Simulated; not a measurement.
# quartet CH4N at 6 levels

We compute a comparison of 6 runs (U-revPBE/STO-3G, UB2PLYP/STO-3G, UHSE06/STO-3G, UPBE0/STO-3G, RPA@PBE/STO-3G, UCCSD/STO-3G) of quartet CH4N. 

The calculation is run with an electronic-structure code.

43 further runs of the same task are left out: 43 set aside as unsound or not needed.

## (1) Starting point

The species is CH4N (6 atoms), meant as a quartet with charge 0. SMILES of the parent species: `C[NH]`. The coordinates come from a PBE0-D4/def2-TZVP relaxation. That shape belongs to the parent species and isn't relaxed for this state.

Bond lengths: C1–N2 1.430 Å, C1–H3 1.101 Å, C1–H4 1.091 Å, C1–H5 1.101 Å, N2–H6 1.025 Å. Angles: C1–N2–H6 106.9°, N2–C1–H3 111.4°, N2–C1–H4 110.8°, N2–C1–H5 111.7°, H3–C1–H4 108.5°, H3–C1–H5 105.6°, H4–C1–H5 108.6°.

## (2) The energy at U-revPBE/STO-3G (run 1)

molecule.yaml reads:

```yaml
crystal:
  periodic: [false, false, false]
  atoms:
    - symbol: C
      position_ang: [-0.068100, -0.273300, -0.237300]
    - symbol: N
      position_ang: [-0.284200, 0.423100, 0.992400]
    - symbol: H
      position_ang: [-0.267300, 0.373500, -1.106000]
    - symbol: H
      position_ang: [-0.712900, -1.151300, -0.303700]
    - symbol: H
      position_ang: [0.978900, -0.597100, -0.342200]
    - symbol: H
      position_ang: [0.353600, 1.225100, 0.996700]
basis:
  gaussian:
    orbitals: STO-3G
magnetization:
  spin_polarized: true
  initial_magnetization: 3
hamiltonian:
  xc: {name: revPBE}
accuracy: high
```

The run is started by

```sh
$ dft run molecule.yaml --threads 1 --pin off --max-ram 2610MiB --events-out events.jsonl --progress --plain --runs-dir runs
```

Log:

```text
Warning: RAYON_NUM_THREADS=1 ignored (pool sized by the plan → 1); use --threads N
Functional definition: revPBE
  name "revPBE"
  parameter kappa = 1.245
  parameter beta = 0.06672455060314922
  exchange = pbe_x(kappa = kappa, mu = beta*pi^2/3)
  correlation = pbe_c(beta = beta)
231 factors; integrals over basis functions are off by at most 2.6e-8 eV
mean field evaluation 1: about -2544.1813 eV, gradient 4.5e0 eV
mean field evaluation 2: about -2542.7072 eV, gradient 1.2e1 eV
mean field evaluation 4: about -2544.4783 eV, gradient 1.1e0 eV
mean field evaluation 8: about -2544.4472 eV, gradient 1.7e-1 eV
mean field evaluation 16: about -2544.4475 eV, gradient 1.8e-4 eV
mean field evaluation 32: about -2541.4054 eV, gradient 4.7e0 eV
mean field -2544.44754177 eV, -93.5067224716 hartree, gradient 8.4e-8 eV, S^2 3.751906; 4 other end points of the search recorded, 0 dependent functions left out
reference -2544.44754402 eV, -93.5067225542 hartree; 10, 7 occupied and 4, 7 virtual orbitals, 231 factors
Total energy: -2544.44754402 eV, -93.5067225542 hartree
```

Wall time 1.1 s (1 thread of Intel Xeon 6975P-C (Granite Rapids), shared host); peak memory 0.15 GiB.

## (3) A single-point energy at UB2PLYP/STO-3G (run 2)

molecule.yaml reads:

```yaml
crystal:
  periodic: [false, false, false]
  atoms:
    - {symbol: C, position_ang: [-0.068100, -0.273300, -0.237300]}
    - {symbol: N, position_ang: [-0.284200, 0.423100, 0.992400]}
    - {symbol: H, position_ang: [-0.267300, 0.373500, -1.106000]}
    - {symbol: H, position_ang: [-0.712900, -1.151300, -0.303700]}
    - {symbol: H, position_ang: [0.978900, -0.597100, -0.342200]}
    - {symbol: H, position_ang: [0.353600, 1.225100, 0.996700]}
basis:
  gaussian:
    orbitals: STO-3G
correlation:
  frozen_orbitals: {C: 1, H: 0, "N": 1}
accuracy: high
hamiltonian:
  xc: {name: B2PLYP}
magnetization:
  spin_polarized: true
  initial_magnetization: 3
```

The run is started by

```sh
$ dft run molecule.yaml --threads 1 --pin off --max-ram 2610MiB --events-out events.jsonl --progress --plain --runs-dir runs
```

Log, cut to the lines that bear on the results:

```text
Warning: RAYON_NUM_THREADS=1 ignored (pool sized by the plan → 1); use --threads N
Functional definition: B2PLYP
  name "B2PLYP"
[...]
231 factors; integrals over basis functions are off by at most 2.6e-8 eV
[...]
mean field -2539.55056085 eV, -93.3267617420 hartree, gradient 4.4e-8 eV, S^2 3.753982; 2 other end points of the search recorded, 0 dependent functions left out
2 core orbitals not correlated: weight in the atoms' cores, before any rotation towards them, 1.000 or more for the frozen orbitals, at most 0.000 for the correlated occupied ones
reference -2539.55057730 eV, -93.3267623466 hartree; 8, 5 occupied and 4, 7 virtual orbitals, 231 factors
second order -2.56755496 eV of doubles, -0.00000000 eV of singles
Total energy: -2540.24381714 eV, -93.3522384408 hartree
```

It took 1.3 s on 1 thread of Intel Xeon 6975P-C (Granite Rapids), shared host; peak memory 0.15 GiB.

Runs 3 to 4 aren't shown in full; the table further down has their settings and results.

## (4) A single-point energy at RPA@PBE/STO-3G (run 5)

job.yaml reads:

```yaml
crystal:
  periodic: [false, false, false]
  atoms:
    - {symbol: C, position_ang: [-0.068100, -0.273300, -0.237300]}
    - {symbol: "N", position_ang: [-0.284200, 0.423100, 0.992400]}
    - {symbol: H, position_ang: [-0.267300, 0.373500, -1.106000]}
    - {symbol: H, position_ang: [-0.712900, -1.151300, -0.303700]}
    - {symbol: H, position_ang: [0.978900, -0.597100, -0.342200]}
    - {symbol: H, position_ang: [0.353600, 1.225100, 0.996700]}
basis:
  gaussian:
    orbitals: STO-3G
correlation:
  method: rpa
  frozen_orbitals: {C: 1, H: 0, "N": 1}
hamiltonian:
  xc: {name: PBE}
accuracy: high
magnetization:
  spin_polarized: true
  initial_magnetization: 3
```

The run is started by

```sh
$ dft run job.yaml --threads 1 --pin off --max-ram 2610MiB --events-out events.jsonl --progress --plain --runs-dir runs
```

Log, cut to the lines that bear on the results:

```text
Warning: RAYON_NUM_THREADS=1 ignored (pool sized by the plan → 1); use --threads N
Functional definition: PBE
  name "PBE"
[...]
231 factors; integrals over basis functions are off by at most 2.6e-8 eV
[...]
mean field -2541.49322481 eV, -93.3981533259 hartree, gradient 5.0e-8 eV, S^2 3.751853; 4 other end points of the search recorded, 0 dependent functions left out
2 core orbitals not correlated: weight in the atoms' cores, before any rotation towards them, 1.000 or more for the frozen orbitals, at most 0.000 for the correlated occupied ones
reference -2528.56159231 eV, -92.9229245967 hartree; 8, 5 occupied and 4, 7 virtual orbitals, 231 factors
Total energy: -2534.20848945 eV, -93.1304442391 hartree
```

Run time: 1.2 s. Hardware: 1 thread of Intel Xeon 6975P-C (Granite Rapids), shared host; peak memory 0.15 GiB.

## (5) The energy at UCCSD/STO-3G (run 6)

input.yaml reads:

```yaml
crystal:
  periodic: [false, false, false]
  atoms:
    - {symbol: C, position_ang: [-0.068100, -0.273300, -0.237300]}
    - {symbol: N, position_ang: [-0.284200, 0.423100, 0.992400]}
    - {symbol: H, position_ang: [-0.267300, 0.373500, -1.106000]}
    - {symbol: H, position_ang: [-0.712900, -1.151300, -0.303700]}
    - {symbol: H, position_ang: [0.978900, -0.597100, -0.342200]}
    - {symbol: H, position_ang: [0.353600, 1.225100, 0.996700]}
basis:
  gaussian: {orbitals: STO-3G}
magnetization: {spin_polarized: true, initial_magnetization: 3}
correlation: {method: ccsd, frozen_orbitals: {C: 1, H: 0, "N": 1}}
accuracy: high
scf: {omitted_lower_state_checks: [cluster_reference, increment]}
```

The run is started by

```sh
$ dft run input.yaml --threads 1 --pin off --max-ram 2610MiB --events-out events.jsonl --progress --plain --runs-dir runs
```

Log:

```text
Warning: RAYON_NUM_THREADS=1 ignored (pool sized by the plan → 1); use --threads N
[... 12 lines left out ...]
2 core orbitals not correlated: weight in the atoms' cores, before any rotation towards them, 1.000 or more for the frozen orbitals, at most 0.000 for the correlated occupied ones
[... 38 lines left out ...]
Total energy: -2532.49316914 eV, -93.0674073804 hartree
Checks for a lower state left out: cluster_reference, increment
```

It took 0.14 s on 1 thread of Intel Xeon 6975P-C (Granite Rapids), shared host.

## (6) Overview of the runs

```
run            level  frozen core orbitals  energy (Eh)   ⟨S²⟩  wall time
  1  U-revPBE/STO-3G                     –   -93.506723  3.752      1.1 s
  2   UB2PLYP/STO-3G                     2   -93.352238  3.754      1.3 s
  3    UHSE06/STO-3G                     –   -93.410178  3.753      1.4 s
  4     UPBE0/STO-3G                     –   -93.415789  3.753     0.93 s
  5   RPA@PBE/STO-3G                     2   -93.130444  3.752      1.2 s
  6     UCCSD/STO-3G                     2   -93.067407  3.762     0.14 s
```

## (7) What came out

```
                                          quantity         value
                               run 6: total energy  -93.06741 Eh
run 6: correlation energy (2 core orbitals frozen)     -96.7 mEh
          run 6: ⟨S²⟩ of the reference determinant         3.762
                              run 6: T1 diagnostic         0.034
```

Totals of different functionals can't be ranked against each other. In runs 1, 2, 3, 4, 5, 6 the basis is minimal, so the values are rough. All runs together took 6.1 s, the longest 1.4 s.
